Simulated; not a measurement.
Born–Oppenheimer molecular dynamics of CH4 + H2 (7 atoms, charge 0, multiplicity 1). It starts from a relaxed structure.

Method: RKS B3LYP/6-31G*.

```json
{
 "ensemble": "NVE (velocity Verlet)",
 "time step": "0.5 fs",
 "steps asked": "266",
 "starting velocities drawn for": "500 K",
 "seed": "316987"
}
```

Frames 10 fs apart, positions in Å, forces in eV/Å.

Velocities at 10.0 fs (Å/ps):

```
C 0.34 2.65 0.79
H 2.88 -19.27 11.32
H 0.28 -4.38 34.17
H -29.66 -5.40 5.02
H 28.29 9.70 -10.33
H -14.13 -14.91 -26.66
H 8.33 2.75 -22.94
```

```xyz
7
Properties=species:S:1:pos:R:3:forces:R:3 time_fs=10.0 energy_less_start_eV=0.039 T=441
C -0.085 -0.020 -1.193 0.14 0.47 -0.73
H -0.278 0.793 -1.916 0.08 -0.33 0.14
H 0.051 -0.971 -1.721 -0.01 0.13 0.14
H -0.911 -0.063 -0.509 -0.65 -0.22 0.36
H 0.794 0.241 -0.617 0.45 -0.05 0.08
H 0.041 -0.216 2.567 -0.51 -0.71 -0.82
H 0.344 0.207 3.054 0.51 0.71 0.82
7
Properties=species:S:1:pos:R:3:forces:R:3 time_fs=20.0 energy_less_start_eV=0.100 T=349
C -0.082 -0.001 -1.153 0.23 -0.47 -2.20
H -0.295 0.671 -2.024 0.14 -0.48 0.68
H 0.064 -1.029 -1.529 -0.03 0.26 -0.09
H -0.915 -0.035 -0.503 -0.91 0.26 0.99
H 0.831 0.289 -0.682 0.56 0.43 0.60
H -0.062 -0.311 2.358 0.78 0.85 0.71
H 0.390 0.182 2.769 -0.78 -0.85 -0.70
7
Properties=species:S:1:pos:R:3:forces:R:3 time_fs=30.0 energy_less_start_eV=0.113 T=327
C -0.078 -0.005 -1.129 0.24 0.00 -2.25
H -0.322 0.576 -2.066 0.25 -0.55 0.88
H 0.085 -1.067 -1.395 -0.07 0.47 0.28
H -0.850 0.128 -0.432 -1.57 -0.14 0.93
H 0.774 0.427 -0.657 1.15 0.23 0.14
H -0.119 -0.357 2.191 -0.13 -0.12 -0.06
H 0.391 0.106 2.454 0.13 0.12 0.08
7
Properties=species:S:1:pos:R:3:forces:R:3 time_fs=40.0 energy_less_start_eV=0.160 T=256
C -0.074 0.012 -1.094 0.11 -0.90 -2.90
H -0.341 0.461 -2.112 0.35 -0.79 1.18
H 0.100 -1.083 -1.169 -0.07 0.52 -0.28
H -0.893 0.143 -0.457 -1.18 0.54 1.30
H 0.830 0.462 -0.768 0.79 0.64 0.65
H -0.169 -0.402 2.031 -0.80 -0.62 -0.16
H 0.390 0.028 2.159 0.81 0.61 0.21
7
Properties=species:S:1:pos:R:3:forces:R:3 time_fs=50.0 energy_less_start_eV=0.191 T=210
C -0.074 0.021 -1.073 0.24 -1.41 -2.47
H -0.344 0.245 -2.160 0.32 0.10 1.46
H 0.124 -1.079 -1.052 -0.13 0.73 0.29
H -0.838 0.287 -0.402 -1.44 0.17 0.70
H 0.790 0.554 -0.747 0.99 0.42 -0.10
H -0.238 -0.468 1.897 1.17 0.76 0.06
H 0.417 -0.037 1.900 -1.16 -0.77 0.05
7
Properties=species:S:1:pos:R:3:forces:R:3 time_fs=60.0 energy_less_start_eV=0.179 T=226
C -0.068 0.021 -1.056 -0.19 -0.51 -1.97
H -0.357 0.219 -2.145 0.44 -0.88 1.22
H 0.140 -1.037 -0.781 -0.14 0.55 -0.65
H -0.899 0.355 -0.482 -0.66 0.47 0.79
H 0.806 0.621 -0.886 0.53 0.39 0.43
H -0.235 -0.503 1.821 -0.40 -0.25 0.18
H 0.391 -0.151 1.698 0.43 0.23 0.00
7
Properties=species:S:1:pos:R:3:forces:R:3 time_fs=70.0 energy_less_start_eV=0.185 T=215
C -0.073 0.049 -1.052 0.26 -2.01 -1.27
H -0.307 -0.125 -2.146 0.13 0.93 1.02
H 0.145 -0.998 -0.725 -0.12 0.79 0.26
H -0.886 0.458 -0.482 -0.67 0.09 0.04
H 0.803 0.659 -0.880 0.38 0.20 -0.29
H -0.228 -0.557 1.836 -0.60 -0.29 0.37
H 0.384 -0.268 1.581 0.62 0.28 -0.14
7
Properties=species:S:1:pos:R:3:forces:R:3 time_fs=80.0 energy_less_start_eV=0.187 T=214
C -0.070 0.039 -1.059 -0.26 0.31 -0.80
H -0.305 -0.065 -2.152 0.27 -0.66 0.92
H 0.143 -0.873 -0.471 -0.13 0.16 -0.87
H -0.948 0.525 -0.625 0.12 0.14 0.20
H 0.794 0.711 -1.024 -0.02 0.06 0.30
H -0.225 -0.625 1.971 1.14 0.42 -0.61
H 0.405 -0.389 1.566 -1.12 -0.42 0.86
7
Properties=species:S:1:pos:R:3:forces:R:3 time_fs=90.0 energy_less_start_eV=0.123 T=311
C -0.075 0.068 -1.083 -0.03 -0.79 -0.09
H -0.247 -0.349 -2.098 -0.01 0.89 0.19
H 0.123 -0.863 -0.515 -0.04 0.69 0.27
H -0.951 0.609 -0.681 0.16 -0.45 -0.26
H 0.787 0.750 -1.030 -0.08 -0.34 -0.24
H -0.154 -0.677 2.172 -0.62 -0.18 0.64
H 0.371 -0.530 1.702 0.63 0.18 -0.51
7
Properties=species:S:1:pos:R:3:forces:R:3 time_fs=100.0 energy_less_start_eV=0.087 T=367
C -0.077 0.070 -1.114 -0.16 0.60 0.35
H -0.231 -0.279 -2.140 0.02 -0.48 0.24
H 0.115 -0.706 -0.358 -0.07 -0.23 -0.60
H -1.011 0.592 -0.792 0.82 0.03 -0.23
H 0.818 0.723 -1.135 -0.61 0.08 0.16
H -0.096 -0.742 2.457 -0.22 -0.04 0.32
H 0.356 -0.666 1.885 0.23 0.04 -0.25
7
Properties=species:S:1:pos:R:3:forces:R:3 time_fs=110.0 energy_less_start_eV=0.118 T=321
C -0.077 0.081 -1.144 -0.44 1.24 0.35
H -0.206 -0.425 -2.090 -0.03 0.13 -0.62
H 0.086 -0.716 -0.414 0.03 0.37 0.35
H -0.974 0.718 -0.915 0.41 -0.97 -0.05
H 0.741 0.828 -1.177 0.03 -0.77 -0.05
H -0.035 -0.812 2.782 0.66 0.01 -1.20
H 0.340 -0.801 2.092 -0.66 -0.02 1.22
7
Properties=species:S:1:pos:R:3:forces:R:3 time_fs=120.0 energy_less_start_eV=0.134 T=295
C -0.084 0.104 -1.186 -0.17 0.72 1.28
H -0.162 -0.429 -2.100 -0.18 -0.78 -0.91
H 0.073 -0.566 -0.343 0.02 -0.48 -0.02
H -1.062 0.614 -0.968 1.14 0.16 -0.38
H 0.839 0.714 -1.238 -0.81 0.38 0.03
H 0.064 -0.886 3.053 -0.33 0.07 1.02
H 0.287 -0.933 2.374 0.33 -0.07 -1.02
```

Of the whole run (133 fs, mean temperature of the second half 300 K): The conserved energy stayed within 0.52 meV per atom of its start (net change 0.29 meV per atom), so the integration is sound. A run of 0.13 ps of so small a system gives no equilibrium averages.

The run took 2.6 min on 1 thread of Intel(R) Xeon(R) Platinum 8375C CPU @ 2.90GHz (Ice Lake), on a shared host, peak memory 0.092 GiB.
